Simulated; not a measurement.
Input for the program: R-PBE0/def2-TZVPPD on H2S (SMILES S). Files ending in .json are basis or fitting sets from the Basis Set Exchange.

Input:
```yaml
crystal:
  periodic: [false, false, false]
  atoms:
    - {symbol: S, position_ang: [0.28024048, 0.42925342, 3.03908442]}
    - {symbol: H, position_ang: [-0.85092777, -0.29504506, 3.01625194]}
    - {symbol: H, position_ang: [1.05025813, -0.66216705, 3.18243003]}
basis:
  gaussian:
    orbitals: def2-TZVPPD.json
hamiltonian:
  xc: {name: PBE0}
scf: {lower_state_search: off}
```

The head of its log:

```
WARN dft: RAYON_NUM_THREADS=2 ignored (pool sized by the plan → 2); use --threads N
Functional definition: PBE0
these checks for a lower state are left out or cut short: stability, starts, cluster_reference, orbital_swaps, neighbouring_geometries, increment
integrals: 0.01 GiB planned
474 factors; their error is unknown
mean field: 0.18 GiB planned
mean field evaluation 1: about -10864.0651 eV, gradient 1.2e1 eV
mean field evaluation 2: about -10864.2111 eV, gradient 1.1e1 eV
```

Task: What total energy does the run end on?

Result: -399.2635 hartree.
